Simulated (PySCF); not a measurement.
1-chloro-1-cyclopentene, C5H7Cl.
Structure used (GFN2-xTB), in Å, numbered top down from 1:
```xyz
13
C5H7Cl angstrom
Cl     2.380    1.761   -0.484
C      0.955    0.844   -0.204
C     -0.235    1.319    0.125
C     -1.238    0.210    0.249
C     -0.381   -1.070    0.219
C      0.978   -0.648   -0.364
H     -0.497    2.351    0.266
H     -1.935    0.247   -0.592
H     -1.823    0.294    1.165
H     -0.850   -1.858   -0.367
H     -0.244   -1.442    1.234
H      1.066   -0.905   -1.423
H      1.819   -1.102    0.160
```

Computed with PySCF, TDDFT B3LYP/def2-SVPD, vertical, gas phase, core orbitals frozen in the response.

Frontier orbitals with the atoms that hold most of them (Löwdin shares over 4%, at most four atoms; ? is withheld):

```json
{"orbital": "HOMO-3", "ε (eV)": "-9.78", "atoms": "C4 29%, C5 29%, C6 16%, H9 7%"}
{"orbital": "HOMO-2", "ε (eV)": "-9.16", "atoms": "Cl1 40%, C5 12%, C6 10%, H11 8%"}
{"orbital": "HOMO-1", "ε (eV)": "-8.38", "atoms": "?"}
{"orbital": "HOMO", "ε (eV)": "?", "atoms": "?"}
{"orbital": "LUMO", "ε (eV)": "-0.02", "atoms": "C2 32%, C3 31%, Cl1 11%, H7 7%"}
{"orbital": "LUMO+1", "ε (eV)": "0.36", "atoms": "Cl1 13%, C5 13%, C4 12%, C6 9%"}
{"orbital": "LUMO+2", "ε (eV)": "0.77", "atoms": "Cl1 59%, C2 16%, C6 5%"}
```

Task: Give the leading atoms of the HOMO-1.

Result: Cl1 (bonded to C) 71%; C2 (bonded to 2 C and Cl) 9%; C6 (bonded to 2 C and 2 H) 7%. By element: chlorine 71%, carbon 16% or more.

Task: Give the leading atoms of the HOMO.

Result: C3 (bonded to 2 C and H) 28%; C2 (bonded to 2 C and Cl) 26%; Cl1 (bonded to C) 21%; C4 (bonded to 2 C and 2 H) 7%. By element: carbon 62% or more, chlorine 21%.

Task: What is the HOMO energy, and the HOMO–LUMO gap?

Result: ε(HOMO) = -6.68 eV; the gap is 6.66 eV (0.2448 hartree).

Task: How does S1 compare with the orbital gap of 6.66 eV?

Result: S1 is at 6.09 eV (f = 0.0025), 0.57 eV below the gap, made of HOMO→LUMO+1 (95%). Its leading pair isn't HOMO and LUMO; the energies of that pair differ by 7.04 eV. Without the coupling terms of the response equations the lowest excitation would equal the gap.

Task: Give energy, strength and leading configuration of S1, S2 and S5, and follow the Löwdin shares of the leading atoms from the occupied to the empty orbital.

Result: 
- S1 (6.09 eV, f 0.0025), HOMO→LUMO+1 (95%): C3 28% → at most 9%, C2 26% → at most 9%, Cl1 21% → 13%, C5 at most 8% → 13%
- S2 (6.42 eV, f 0.226), HOMO→LUMO (84%): C3 28% → 31%, C2 26% → 32%
- S5 (7.10 eV, f 0.0016), HOMO-1→LUMO (97%): Cl1 71% → 11%, C2 9% → 32%, C3 at most 4% → 31%

One conformer stands for the species.

The TDDFT B3LYP/def2-SVPD run behind this (13 atoms in its input) needed 37 s on one thread (processor not recorded).
